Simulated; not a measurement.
**Nudged elastic band run: CH₇NSi**

Input:

```yaml
crystal:
  periodic: [false, false, false]
  atoms:
    - { symbol: Si, position_ang: [0.117993, 0.034374, -0.030762] }
    - { symbol: H, position_ang: [0.370376, -0.078489, 1.447086] }
    - { symbol: H, position_ang: [1.451755, 0.168525, -0.684309] }
    - { symbol: "N", position_ang: [-0.80146, 1.42046, -0.535578] }
    - { symbol: H, position_ang: [-1.743318, 1.532991, -0.176327] }
    - { symbol: H, position_ang: [-0.33118, 2.31798, -0.543053] }
    - { symbol: C, position_ang: [-0.761403, -1.525257, -0.584023] }
    - { symbol: H, position_ang: [-1.748927, -1.620616, -0.114297] }
    - { symbol: H, position_ang: [-0.906545, -1.522033, -1.670407] }
    - { symbol: H, position_ang: [-0.183391, -2.418435, -0.314829] }
basis:
  gaussian: { orbitals: "6-31G*" }
hamiltonian:
  xc: r2scan
neb:
  order_check: false
  images: 7
  f_tol: 0.03
  max_iterations: 54
  final_atoms:
    - { symbol: Si, position_ang: [-0.03888039, 0.2861154, -1.47607002] }
    - { symbol: H, position_ang: [1.64386351, -0.62496466, 1.84367444] }
    - { symbol: H, position_ang: [1.97671055, -0.29873982, 1.26579375] }
    - { symbol: "N", position_ang: [-1.09644518, 1.45471714, -0.77954434] }
    - { symbol: H, position_ang: [-1.90022955, 1.26326509, -0.18687413] }
    - { symbol: H, position_ang: [-0.97086602, 2.44848962, -0.93649479] }
    - { symbol: C, position_ang: [-0.90549975, -1.29374165, -0.81406817] }
    - { symbol: H, position_ang: [-1.5819629, -1.13169622, 0.03712594] }
    - { symbol: H, position_ang: [-1.49572835, -1.73912744, -1.63107996] }
    - { symbol: H, position_ang: [-0.16706193, -2.05481744, -0.52896172] }
  initial_path:
    images:
      - { positions_ang: [[0.117993, 0.034374, -0.030762], [0.370376, -0.078489, 1.447086], [1.451755, 0.168525, -0.684309], [-0.80146, 1.42046, -0.535578], [-1.743318, 1.532991, -0.176327], [-0.33118, 2.31798, -0.543053], [-0.761403, -1.525257, -0.584023], [-1.748927, -1.620616, -0.114297], [-0.906545, -1.522033, -1.670407], [-0.183391, -2.418435, -0.314829]] }
      - { positions_ang: [[0.08972654, 0.02562278, -0.02475826], [0.53393237, -0.05962023, 1.41109378], [1.48760291, 0.12593393, -0.39579654], [-0.8163652, 1.43675979, -0.5509853], [-1.77884477, 1.50756167, -0.34831172], [-0.33375231, 2.34006954, -0.57584804], [-0.79249646, -1.52526879, -0.59258312], [-1.6547956, -1.72504663, -0.02639712], [-1.09423562, -1.4493247, -1.59283257], [-0.17687187, -2.36718736, -0.51008012]] }
      - { positions_ang: [[0.06146009, 0.01687157, -0.01875452], [0.69748875, -0.04075146, 1.37510156], [1.52345082, 0.08334285, -0.10728407], [-0.8312704, 1.45305958, -0.5663926], [-1.81437154, 1.48213233, -0.52029643], [-0.33632462, 2.36215908, -0.60864307], [-0.82358993, -1.52528059, -0.60114324], [-1.56066419, -1.82947726, 0.06150276], [-1.28192624, -1.37661639, -1.51525815], [-0.17035275, -2.31593972, -0.70533125]] }
      - { positions_ang: [[0.03319363, 0.00812035, -0.01275078], [0.86104512, -0.02188269, 1.33910935], [1.55929873, 0.04075178, 0.18122839], [-0.84617559, 1.46935937, -0.5817999], [-1.8498983, 1.456703, -0.69228115], [-0.33889693, 2.38424863, -0.64143811], [-0.85468339, -1.52529238, -0.60970335], [-1.46653279, -1.93390789, 0.14940264], [-1.46961685, -1.30390809, -1.43768372], [-0.16383362, -2.26469207, -0.90058237]] }
      - { positions_ang: [[0.00492718, -0.00063086, -0.00674703], [1.0246015, -0.00301392, 1.30311713], [1.59514663, -0.0018393, 0.46974086], [-0.86108079, 1.48565917, -0.5972072], [-1.88542507, 1.43127366, -0.86426586], [-0.34146923, 2.40633817, -0.67423315], [-0.88577685, -1.52530418, -0.61826347], [-1.37240139, -2.03833852, 0.23730252], [-1.65730747, -1.23119978, -1.36010929], [-0.1573145, -2.21344443, -1.0958335]] }
      - { positions_ang: [[-0.00602472, 0.0710557, -0.37407778], [1.179417, -0.15850161, 1.43825646], [1.69053761, -0.07606443, 0.66875408], [-0.91992189, 1.47792366, -0.64279149], [-1.88912619, 1.38927152, -0.69491793], [-0.49881843, 2.41687603, -0.73979856], [-0.89070758, -1.46741355, -0.66721465], [-1.42479176, -1.81167795, 0.18725837], [-1.61691269, -1.3581817, -1.42785196], [-0.15975136, -2.17378769, -0.95411555]] }
      - { positions_ang: [[-0.01697661, 0.14274227, -0.74140853], [1.3342325, -0.31398929, 1.57339579], [1.78592859, -0.15028956, 0.8677673], [-0.97876298, 1.47018815, -0.68837577], [-1.89282731, 1.34726937, -0.52557], [-0.65616763, 2.42741389, -0.80536397], [-0.8956383, -1.40952292, -0.71616582], [-1.47718214, -1.58501737, 0.13721423], [-1.57651791, -1.48516361, -1.49559463], [-0.16218822, -2.13413094, -0.81239761]] }
      - { positions_ang: [[-0.0279285, 0.21442883, -1.10873927], [1.48904801, -0.46947697, 1.70853512], [1.88131957, -0.22451469, 1.06678052], [-1.03760408, 1.46245265, -0.73396006], [-1.89652843, 1.30526723, -0.35622206], [-0.81351682, 2.43795175, -0.87092938], [-0.90056903, -1.35163229, -0.765117], [-1.52957252, -1.3583568, 0.08717008], [-1.53612313, -1.61214553, -1.5633373], [-0.16462507, -2.09447419, -0.67067966]] }
      - { positions_ang: [[-0.03888039, 0.2861154, -1.47607002], [1.64386351, -0.62496466, 1.84367444], [1.97671055, -0.29873982, 1.26579375], [-1.09644518, 1.45471714, -0.77954434], [-1.90022955, 1.26326509, -0.18687413], [-0.97086602, 2.44848962, -0.93649479], [-0.90549975, -1.29374165, -0.81406817], [-1.5819629, -1.13169622, 0.03712594], [-1.49572835, -1.73912744, -1.63107996], [-0.16706193, -2.05481744, -0.52896172]] }
```

Launched with:

```bash
$ dft run input.yaml --threads 1 --pin off --max-ram 2048MiB --backend cpu --events-out ev --progress --plain --runs-dir out
```

Output, in part (warnings, iteration lines, the closing report on the highest movable image, with atoms numbered from 0):

```
NEB end point (image 0): max|allowed force component| = 2.858e-2 eV/Å (the criterion of neb.relax_end_points is 1.000e-2)
NEB end point (image 8): max|allowed force component| = 1.217e-2 eV/Å (the criterion of neb.relax_end_points is 1.000e-2)
NEB iter   1: max|band force component| = 5.054e0 eV/Å  barrier→ = 4.5808 eV  barrier← = 2.7703 eV  Δτ_max = 0.2000 Å  (235 SCF iters)
NEB iter   2: max|band force component| = 2.491e0 eV/Å  barrier→ = 3.3046 eV  barrier← = 1.4941 eV  Δτ_max = 0.2000 Å  (210 SCF iters)
NEB iter   3: max|band force component| = 1.365e0 eV/Å  barrier→ = 2.8236 eV  barrier← = 1.0132 eV  Δτ_max = 0.2000 Å  (193 SCF iters)
NEB iter   4: max|band force component| = 1.272e0 eV/Å  barrier→ = 3.3745 eV  barrier← = 1.5640 eV  Δτ_max = 0.2000 Å  (205 SCF iters)
NEB iter   5: max|band force component| = 1.019e1 eV/Å  barrier→ = 3.4552 eV  barrier← = 1.6447 eV  Δτ_max = 0.0997 Å  (208 SCF iters)
NEB iter   6: max|band force component| = 3.635e0 eV/Å  barrier→ = 2.9045 eV  barrier← = 1.0941 eV  Δτ_max = 0.1989 Å  (193 SCF iters)
NEB iter   7: max|band force component| = 3.919e0 eV/Å  barrier→ = 2.7542 eV  barrier← = 0.9438 eV  Δτ_max = 0.1000 Å  (208 SCF iters)
NEB iter   8: max|band force component| = 5.032e-1 eV/Å  barrier→ = 2.8301 eV  barrier← = 1.0197 eV  Δτ_max = 0.1980 Å  (197 SCF iters)
NEB iter   9: max|band force component| = 9.391e-1 eV/Å  barrier→ = 2.9027 eV  barrier← = 1.0923 eV  CI = image 3  Δτ_max = 0.1523 Å  (190 SCF iters)
NEB iter  10: max|band force component| = 6.531e-1 eV/Å  barrier→ = 2.9432 eV  barrier← = 1.1328 eV  CI = image 3  Δτ_max = 0.1504 Å  (189 SCF iters)
NEB iter  11: max|band force component| = 4.367e-1 eV/Å  barrier→ = 2.9290 eV  barrier← = 1.1186 eV  CI = image 3  Δτ_max = 0.0881 Å  (193 SCF iters)
NEB iter  12: max|band force component| = 2.460e-1 eV/Å  barrier→ = 2.9231 eV  barrier← = 1.1127 eV  CI = image 3  Δτ_max = 0.0734 Å  (194 SCF iters)
NEB iter  13: max|band force component| = 1.346e-1 eV/Å  barrier→ = 2.9206 eV  barrier← = 1.1101 eV  CI = image 3  Δτ_max = 0.0268 Å  (201 SCF iters)
NEB iter  14: max|band force component| = 9.643e-2 eV/Å  barrier→ = 2.9199 eV  barrier← = 1.1095 eV  CI = image 3  Δτ_max = 0.0254 Å  (199 SCF iters)
NEB iter  15: max|band force component| = 5.946e-2 eV/Å  barrier→ = 2.9196 eV  barrier← = 1.1091 eV  CI = image 3  Δτ_max = 0.0211 Å  (203 SCF iters)
NEB iter  16: max|band force component| = 3.599e-2 eV/Å  barrier→ = 2.9194 eV  barrier← = 1.1089 eV  CI = image 3  Δτ_max = 0.0377 Å  (196 SCF iters)
NEB iter  17: max|band force component| = 2.216e-2 eV/Å  barrier→ = 2.9193 eV  barrier← = 1.1089 eV  CI = image 3  Δτ_max = 0.0000 Å  (393 SCF iters)
Total energy: -10513.59915948 eV, -386.3676427375 hartree
Atom 0 at     0.201165     0.115241    -0.656440 Å, force     0.000047    -0.001105     0.008443 eV/Å
Atom 1 at     0.549025    -0.228520     1.008843 Å, force     0.001884    -0.009493    -0.007529 eV/Å
Atom 2 at     1.381896     0.010219     0.332493 Å, force    -0.001468     0.008201     0.003561 eV/Å
Atom 3 at    -0.822153     1.489761    -0.458850 Å, force     0.008173     0.022408    -0.010779 eV/Å
Atom 4 at    -1.570400     1.565377     0.217573 Å, force     0.001527    -0.010901     0.004896 eV/Å
Atom 5 at    -0.547124     2.388489    -0.828491 Å, force    -0.003567    -0.005152    -0.000889 eV/Å
Atom 6 at    -0.787751    -1.502733    -0.688364 Å, force    -0.005432     0.000925    -0.000309 eV/Å
Atom 7 at    -1.670570    -1.488332    -0.040419 Å, force    -0.005895    -0.002220     0.001891 eV/Å
Atom 8 at    -1.122553    -1.701697    -1.712806 Å, force     0.000863    -0.001271    -0.000845 eV/Å
Atom 9 at    -0.147637    -2.338304    -0.380038 Å, force     0.003869    -0.001391     0.001561 eV/Å
Dipole moment:    -0.212209     0.125565     0.155320 e Å
```

The forces met the threshold. Neighbouring images differ by up to 1.6 eV, so the band resolves the path poorly. A vibrational analysis at the climbing image gives one clearly imaginary mode, 1161i cm⁻¹: a first-order saddle point. The orbitals stay closed-shell, which can raise the energy where a bond breaks towards radicals; this wasn't checked here.

Final band (atoms are numbered from 1 in the order of the input):

```tsv
image	path coordinate (Å)	energy (kJ/mol)	Si1–H2 (Å)	Si1–H3 (Å)	H2–H3 (Å)
0	0.00	0.0	1.50	1.49	2.40
1	0.61	13.4	1.49	1.49	2.28
2	1.21	124.9	1.50	1.47	1.73
3	1.82	281.7	1.74	1.54	1.10
4	2.38	214.5	2.25	2.00	0.77
5	2.94	185.7	2.77	2.51	0.74
6	3.50	176.5	3.26	3.02	0.74
7	4.06	174.7	3.79	3.37	0.74
8	4.62	174.7	3.83	3.45	0.74
```

The run took 7 min on 1 thread of Arm Neoverse V1, with other jobs on the host, peak memory 0.13 GiB.
